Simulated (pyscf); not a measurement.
A first-order saddle from PySCF, ωB97X-D3(BJ)/def2-SVP:

```
Si
O 1 1.6636
H 2 0.9650 1 114.41
O 1 1.6694 2 123.53 3 -99.51
H 4 0.9652 1 114.66 2 72.66
O 1 1.7205 2 118.74 3 77.75
H 6 0.9714 1 113.30 2 -177.44
H 1 1.6281 2 92.69 3 -4.18
C 1 2.0142 8 167.89 6 0.60
H 9 1.0966 1 111.03 8 58.40
H 9 1.0978 10 111.58 1 125.03
H 9 1.1012 10 111.03 11 123.92
```
Charge 0, spin multiplicity 2.

Surface: doublet, charge 0. Lowest wavenumbers (cm⁻¹): 1836i, 146, 155, 188, 205.

Task: What reaction is this the transition state of?

Result: H₃C–Si(OH)(OH)–OH (SMILES C[Si](O)(O)O) + H• (SMILES [H]) ⇌ CH₃• (SMILES [CH3]) + HO–SiH(OH)–OH (SMILES O[SiH](O)O), a substitution at Si read from left to right: C–Si broken and H–Si formed. At ωB97M-D3(BJ)/def2-TZVP it lies +44.6 kcal/mol from the left side and +44.4 kcal/mol from the right (each side as separated species at their lowest minima found). The same reactants have a lower exit, to H₃C–Si(O•)(OH)–OH + H₂ (barrier +20.2 kcal/mol at ωB97M-D3(BJ)/def2-TZVP, against +44.6 kcal/mol here). One saddle was located; it need not be the lowest between these sides. The angle at the attacked Si is 168°.
